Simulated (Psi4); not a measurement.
# BH2ClO (SMILES OBCl): TPSS/def2-SVPD

Aim: the vertical singlet–triplet gap of BH2ClO at TPSS/def2-SVPD, from 2 runs. 

The calculation is run with Psi4 1.11.

2 further runs of the same task are left out: 2 that didn't finish.

**1. Starting point**

The species is BH2ClO (5 atoms), meant as a singlet with charge 0. As SMILES, `OBCl`. The coordinates come from a PBE0-D4/def2-TZVP relaxation. This is one conformer, not always the lowest.

Bond lengths: O1–B2 1.340 Å, B2–Cl3 1.766 Å, O1–H4 0.963 Å, B2–H5 1.189 Å. Angles: O1–B2–Cl3 121.0°, O1–B2–H5 119.8°, Cl3–B2–H5 119.2°, B2–O1–H4 113.9°.

**2. Energy and forces at TPSS/def2-SVPD**

Contents of bclh2o.xyz:

```xyz
5
BClH2O
O     -0.863300    -0.618600    -0.002900
B      0.379000    -0.137200     0.137900
Cl     0.788600     1.496000    -0.395300
H     -1.477700     0.001200    -0.409700
H      1.223300    -0.815100     0.628600
```

Contents of run.py:

```python
import numpy as np
from ase.calculators.psi4 import Psi4
from ase.io import read

atoms = read('bclh2o.xyz')
calc = Psi4(atoms=atoms, method='tpss', basis='def2-SVPD', memory='1600MB', num_threads=1, charge=0, multiplicity=1, label='psi4-calc')
calc.psi4.set_options({'puream': True, 'e_convergence': 1e-09, 'd_convergence': 1e-08, 'scf_type': 'pk', 'dft_radial_points': 99, 'dft_spherical_points': 590})
atoms.calc = calc

forces = atoms.get_forces()
print(f'energy: {atoms.get_potential_energy():.6f} eV')
print('forces / eV A^-1')
print(np.round(forces, 5))
```

Command:

```bash
python run.py
```

psi4-calc.dat:

```text
[...]
  Running in c1 symmetry.
[...]
  Nuclear repulsion =   84.721670096920292
[...]
  Multiplicity = 1
[...]
  Nalpha       = 16
  Nbeta        = 16
[...]
    Number of basis functions: 86
[...]
   @RKS iter   1:  -561.17321566647604   -1.09626e-01   8.46494e-03 ADIIS/DIIS
[...]
   @RKS iter  11:  -561.39692482549481   -7.95808e-12   9.58635e-09 DIIS
[...]
    Orbital Energies [Eh]
    ---------------------
    Doubly Occupied:
       1A   -100.987967     2A    -18.947818     3A     -9.259371
       4A     -7.043378     5A     -7.038201     6A     -7.036416
       7A     -6.678319     8A     -0.986351     9A     -0.784164
      10A     -0.550344    11A     -0.439956    12A     -0.402938
      13A     -0.366751    14A     -0.326366    15A     -0.306640
      16A     -0.292647
[...]
  @RKS Final Energy:  -561.39692482549481
   => Energetics <=
    Nuclear Repulsion Energy =             84.7216700969202918
    One-Electron Energy =                -940.9216257573773419
    Two-Electron Energy =                 336.4835020398951428
    DFT Exchange-Correlation Energy =     -41.6804712049329638
    Empirical Dispersion Energy =           0.0000000000000000
    VV10 Nonlocal Energy =                  0.0000000000000000
    Total Energy =                       -561.3969248254948070
[...]
 Multipole Moments:
 ------------------------------------------------------------------------------------
     Multipole            Electronic (a.u.)      Nuclear  (a.u.)        Total (a.u.)
 ------------------------------------------------------------------------------------
 L = 1.  Multiply by 2.5417464519 to convert [e a0] to [Debye]
 Dipole X            :          0.9086729           -1.3289311           -0.4202582
 Dipole Y            :          2.0529697           -2.0113007            0.0416690
 Dipole Z            :         -0.5655515            0.4375798           -0.1279717
 Magnitude           :                                                    0.4412822
[...]
  -Total Gradient:
     Atom            X                  Y                   Z
    ------   -----------------  -----------------  -----------------
       1        0.002914134158     0.009186174029    -0.002839783186
       2       -0.005791175117     0.004541883614    -0.003317214577
       3       -0.002194105857    -0.009425773131     0.003120352607
       4        0.007847144059    -0.006269034549     0.004549232341
       5       -0.002791439668     0.001941781481    -0.001506893154
[...]
```

The script printed:

```text
energy: -15276.388434 eV
forces / eV A^-1
[[-0.14985 -0.47237  0.14603]
 [ 0.29779 -0.23355  0.17058]
 [ 0.11283  0.48469 -0.16045]
 [-0.40352  0.32237 -0.23393]
 [ 0.14354 -0.09985  0.07749]]
```

It took 21 s on 1 thread of Intel Xeon 6975P-C (Granite Rapids), shared host; peak memory 0.88 GiB.

**3. The triplet at the same level**

Contents of calc.py:

```python
import psi4

psi4.set_memory(1600000000)
psi4.set_num_threads(1)
psi4.core.set_output_file('psi4.out', False)

mol = psi4.geometry("""
0 3
O
B 1 1.339731
Cl 2 1.766187 1 121.03681
H 1 0.962874 2 113.87792 3 -0.00429
H 2 1.188771 1 119.80521 4 -179.99979
units angstrom
symmetry c1
no_reorient
no_com
""")

psi4.set_options({
    'reference': 'uks',
    'puream': True,
    'e_convergence': 1e-09,
    'd_convergence': 1e-08,
    'scf_type': 'pk',
    'dft_radial_points': 99,
    'dft_spherical_points': 590,
    'maxiter': 200,
})

e_tot, wfn = psi4.gradient('tpss/def2-SVPD', return_wfn=True)
psi4.oeprop(wfn, 'MULLIKEN_CHARGES', 'LOWDIN_CHARGES', 'WIBERG_LOWDIN_INDICES')
print('gradient / Eh bohr^-1')
print(e_tot.np.round(6))
print(f'energy = {wfn.energy():.10f} Eh')
for k, v in sorted(psi4.core.scalar_variables().items()):
    print(f'{k:45s} {v:18.10f}')
```

Command:

```bash
python calc.py
```

psi4.out:

```text
[...]
  Running in c1 symmetry.
[...]
  Nuclear repulsion =   84.721676091861738
[...]
  Multiplicity = 3
[...]
  Nalpha       = 17
  Nbeta        = 15
[...]
    Number of basis functions: 86
[...]
   @UKS iter   1:  -560.74248032698074    3.21109e-01   1.03212e-02 DIIS/ADIIS
[...]
   @UKS iter  41:  -561.15590237552772   -1.13687e-12   1.88636e-09 DIIS
[...]
   @S^2 Observed:                2.003890295E+00
[...]
    Orbital Energies [Eh]
    ---------------------
    Alpha Occupied:
       1A   -101.045761     2A    -18.945766     3A     -9.313754
       4A     -7.101783     5A     -7.093767     6A     -7.088675
       7A     -6.622883     8A     -0.986720     9A     -0.826829
      10A     -0.549285    11A     -0.462126    12A     -0.417404
      13A     -0.383480    14A     -0.351024    15A     -0.339245
      16A     -0.330746    17A     -0.072998
    Alpha Virtual:
      18A     -0.018296    19A      0.014925    20A      0.031610
      21A      0.056814    22A      0.061141    23A      0.077464
      24A      0.079444    25A      0.106622    26A      0.111444
[...]
  @UKS Final Energy:  -561.15590237552772
   => Energetics <=
    Nuclear Repulsion Energy =             84.7216760918617382
    One-Electron Energy =                -940.1416824843350923
    Two-Electron Energy =                 335.9024806941223460
    DFT Exchange-Correlation Energy =     -41.6383766771767014
    Empirical Dispersion Energy =           0.0000000000000000
    VV10 Nonlocal Energy =                  0.0000000000000000
    Total Energy =                       -561.1559023755277167
[...]
 Multipole Moments:
 ------------------------------------------------------------------------------------
     Multipole            Electronic (a.u.)      Nuclear  (a.u.)        Total (a.u.)
 ------------------------------------------------------------------------------------
 L = 1.  Multiply by 2.5417464519 to convert [e a0] to [Debye]
 Dipole X            :          0.0046880           -0.0000141            0.0046739
 Dipole Y            :         -2.2324300            1.5357553           -0.6966747
 Dipole Z            :          1.6949977           -1.9090099           -0.2140122
 Magnitude           :                                                    0.7288201
[...]
  -Total Gradient:
     Atom            X                  Y                   Z
    ------   -----------------  -----------------  -----------------
       1       -0.009580100319    -0.006629450826     0.083258799246
       2       -0.003985390823     0.000258780014    -0.046351881096
       3       -0.001134885084     0.018210578836    -0.022762256871
       4        0.008828411102     0.005230859245     0.007050259971
       5        0.005872109861    -0.017054542535    -0.021214849232
[...]
  Mulliken Charges: (a.u.)
   Center  Symbol    Alpha    Beta     Spin     Total
       1     O     4.27759  3.99411  0.28348 -0.27171
       2     B     2.94355  1.95255  0.99100  0.10391
       3    CL     8.93994  8.34561  0.59433 -0.28555
       4     H     0.42404  0.42152  0.00252  0.15444
       5     H     0.41488  0.28621  0.12867  0.29890
   Total alpha = 17.00000, Total beta = 15.00000, Total charge =  0.00000
  Lowdin Charges: (a.u.)
   Center  Symbol    Alpha    Beta     Spin     Total
       1     O     4.24147  3.83942  0.40205 -0.08088
[...]
```

Standard output:

```text
gradient / Eh bohr^-1
[[-0.00958  -0.006629  0.083259]
 [-0.003985  0.000259 -0.046352]
 [-0.001135  0.018211 -0.022762]
 [ 0.008828  0.005231  0.00705 ]
 [ 0.005872 -0.017055 -0.021215]]
energy = -561.1559023755 Eh
CURRENT ENERGY                                   -561.1559023755
CURRENT REFERENCE ENERGY                         -561.1559023755
DD SOLVATION ENERGY                                 0.0000000000
DFT FUNCTIONAL TOTAL ENERGY                      -561.1559023755
DFT TOTAL ENERGY                                 -561.1559023755
DFT VV10 ENERGY                                     0.0000000000
DFT XC ENERGY                                     -41.6383766772
GRID ELECTRONS ALPHA                               17.0000000889
GRID ELECTRONS BETA                                15.0000001227
GRID ELECTRONS TOTAL                               32.0000002115
NUCLEAR REPULSION ENERGY                           84.7216760919
ONE-ELECTRON ENERGY                              -940.1416824843
PCM POLARIZATION ENERGY                             0.0000000000
PE ENERGY                                           0.0000000000
SCF ITERATION ENERGY                             -561.1559023755
SCF ITERATIONS                                     41.0000000000
SCF TOTAL ENERGY                                 -561.1559023755
TWO-ELECTRON ENERGY                               335.9024806941
XC GRID RADIAL POINTS                              99.0000000000
XC GRID SPHERICAL POINTS                          590.0000000000
XC GRID TOTAL POINTS                           281510.0000000000
```

It took 94 s on 1 thread of Intel Xeon 6975P-C (Granite Rapids), shared host; peak memory 0.86 GiB.

**4. Outcome**

Level: TPSS/def2-SVPD.

| quantity | value |
| --- | --- |
| singlet: total energy | -561.39692 Eh |
| singlet: dipole moment | 1.12 D |
| singlet: HOMO energy | -7.96 eV |
| singlet: LUMO energy | -1.34 eV |
| singlet: HOMO–LUMO gap | 6.62 eV |
| singlet: largest force on an atom | 0.567 eV/Å |
| triplet: total energy | -561.15590 Eh |
| triplet: dipole moment | 1.85 D |
| triplet: HOMO energy (highest over α and β) | -1.99 eV |
| triplet: ⟨S²⟩ | 2.004 |
| triplet: largest force on an atom | 4.323 eV/Å |
| vertical energy of the triplet above the singlet | 6.559 eV |

In words: At this shape the triplet lies 6.56 eV (151 kcal/mol) above the singlet. The largest force (singlet) is 0.57 eV/Å: the shape isn't a stationary point for this species at this level.
